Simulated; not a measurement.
Trial structure: OH2, start shape: bent 90.

```xyz
3

O      0.0000     0.0000    -0.4846
H      0.7269     0.0000     0.2423
H     -0.7269     0.0000     0.2423
```
Charge 0, spin multiplicity 1.

Method: frozen-core CCSD(T)/def2-TZVP, restricted.

After 5 energy evaluations the energy has fallen by 6.45 kcal/mol and the intended bonds are there, in a shape that is bent, 105°. The end point (C2v): minimum.

Final distances O1–H2 0.963 Å, O1–H3 0.963 Å; angles at O1 105°.

Bonds are judged by distance (1.2 times the sum of covalent radii, 1.32 for bridging hydrogen, 1.5 where pieces are held stiffly; atoms across a flat four-ring of two O, N, S or halogen bridges, and doubly bridged s-block atoms, are not joined).
